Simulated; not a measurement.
Input:

Input:
```yaml
crystal:
  periodic: [false, false, false]
  atoms:
    - {symbol: N, position_ang: [-0.00000000, -0.00000000, -0.43758825]}
    - {symbol: N, position_ang: [0.00000000, 0.00000000, 0.64838676]}
    - {symbol: H, position_ang: [-0.00000000, -0.00000000, -1.47558960]}
basis:
  gaussian:
    orbitals: def2-TZVPD
hamiltonian:
  xc: {name: LC-wPBE}
total_charge: 1
output: {forces: true}
```

### Question
What final total energy does it print?

### Answer
-109.69418 Eh (LC-wPBE/def2-TZVPD). The basis has 83 functions.
